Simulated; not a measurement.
# SiSF (doublet): trial inputs and their diagnosis at a displaced geometry (v1)

2 inputs are run for SiSF (doublet) as typed; the log has to tell whether the result can be used and what must change.

Method: the settings change from run to run; program: unnamed code, Gaussian basis.

32 further runs of the same task are left out: 13 for a known fault of the program, 7 that didn't finish, 12 set aside as unsound or not needed.

**1. The system**

The geometry is a PBE0/def2-TZVP stationary point (not a proven minimum) with its atoms shifted at random (size 0.040 Å).

3 atoms, charge 0, spin multiplicity 2.

Atoms are counted from 1 here; the program's logs count them from 0.

Bond lengths: F1–Si3 1.614 Å, S2–Si3 1.889 Å. Angles: F1–Si3–S2 129.8°.

**2. Try 1**

The input, in.yaml:

```yaml
crystal:
  periodic: [false, false, false]
  atoms:
    - {symbol: F, position_ang: [-0.016387, 0.413988, 1.766419]}
    - {symbol: S, position_ang: [-0.017220, 0.141997, -1.396274]}
    - {symbol: Si, position_ang: [0.030744, -0.442159, 0.399224]}
basis:
  gaussian: {orbitals: cc-pVDZ, point_charges: [{charge: 1.00, position_ang: [4.688, -0.414, -0.122]}]}
magnetization: {spin_polarized: false, initial_magnetization: 1}
correlation: {method: sc_nevpt2, electrons: outside_noble_gas, active_space: {window: {electrons: 3, orbitals: 3}, places: [1, 2]}}
```

The run is started by

```console
> dft run in.yaml --threads 1 --pin off --events-out ev --progress --plain --max-ram 2393MiB
```

The program printed:

```text
Error: invalid value for `correlation.active_space`: name one of window, places and ras
```

Run time: 0.07 s. Hardware: 1 thread of AMD EPYC, shared host.

**Diagnosis.** The run was refused. The active space is defined twice. Fix: keep one definition.

**3. Try 2**

The input, in.yaml:

```yaml
crystal:
  periodic: [false, false, false]
  atoms:
    - {symbol: F, position_ang: [-0.016387, 0.413988, 1.766419]}
    - {symbol: S, position_ang: [-0.017220, 0.141997, -1.396274]}
    - {symbol: Si, position_ang: [0.030744, -0.442159, 0.399224]}
basis:
  gaussian: {orbitals: cc-pVDZ}
magnetization: {spin_polarized: false, initial_magnetization: 1}
correlation: {method: fic_mrcisd_q, electrons: outside_noble_gas, diis_vectors: 4}
scf: {lower_state_search: off}
output: {forces: true}
```

The command is unchanged.

The program printed:

```text
Error: "diis_vectors" apply only to coupled cluster; leave them out
```

Run time: 0.07 s. Hardware: 1 thread of AMD EPYC, shared host.

Diagnosis: The run was refused. It says: «"diis_vectors" apply only to coupled cluster».

**4. Summary**

```
try                   level    ended                                         cause    time
  1     NEVPT2(3,3)/cc-pVDZ  refused             the active space is defined twice  0.07 s
  2  'fic_mrcisd_q'/cc-pVDZ  refused  "diis_vectors" apply only to coupled cluster  0.07 s
```

2 refused.
